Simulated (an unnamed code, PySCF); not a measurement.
Species: arsenic atom, As, net charge 0, quartet state.

Total electronic energies in hartree. Correlated levels leave the core frozen unless marked. Open shells are spin-unrestricted. Spin-orbit coupling is left out. Frozen are the shells of the preceding noble gas and the d and f shells that filled before the atom's block. No relativistic terms. CBS marks a two-point X^-3 extrapolation of the correlation energy; Hartree-Fock from the larger set (for Q and 5 zeta extrapolated as (X+1)exp(-9√X)).

```
level                             program  energy (Eh)
--------------------------------  -------  -----------
HF/STO-3G                         unnamed  -2209.26367
HF/aug-cc-pVDZ                    unnamed  -2234.16833
HF/def2-SVP                       unnamed  -2233.91692
HF/aug-cc-pVTZ                    unnamed  -2234.23721
TPSS/def2-TZVPD                     PySCF  -2235.75808
PBE0/6-31G*                       unnamed  -2235.25899
M06-2X/def2-TZVPD                   PySCF  -2235.82871
HSE06/def2-TZVPD                  unnamed            …
CAM-B3LYP/def2-TZVPD              unnamed  -2235.93060
RPA@PBE/cc-pVQZ                   unnamed  -2234.39098
MP2/def2-QZVPPD                   unnamed  -2234.31625
MP2/CBS(def2-TZVPPD,def2-QZVPPD)  unnamed   -2234.3201
RI-MP2/def2-TZVPP                 unnamed  -2234.26588
RI-MP2/CBS(cc-pVTZ,cc-pVQZ)       unnamed   -2234.3200
SCS-MP2/def2-QZVPPD               unnamed  -2234.31424
CCSD/def2-SVP                     unnamed  -2233.98810
CCSD/def2-TZVPPD                  unnamed  -2234.28049
CCSD/cc-pV5Z                      unnamed  -2234.33057
CCSD/CBS(def2-TZVPP,def2-QZVPP)   unnamed   -2234.3314
CCSD(T)/6-31G*                    unnamed  -2233.97514
CCSD(T)/def2-TZVPPD               unnamed  -2234.28338
CCSD(T)/cc-pVQZ                   unnamed  -2234.33229
CCSD(T)/CBS(cc-pVQZ,cc-pV5Z)      unnamed   -2234.3359
```

Task: Complete the blanks.

Result: 
- HSE06/def2-TZVPD, energy (Eh): -2235.54162

The unnamed code is a program for electronic structure.
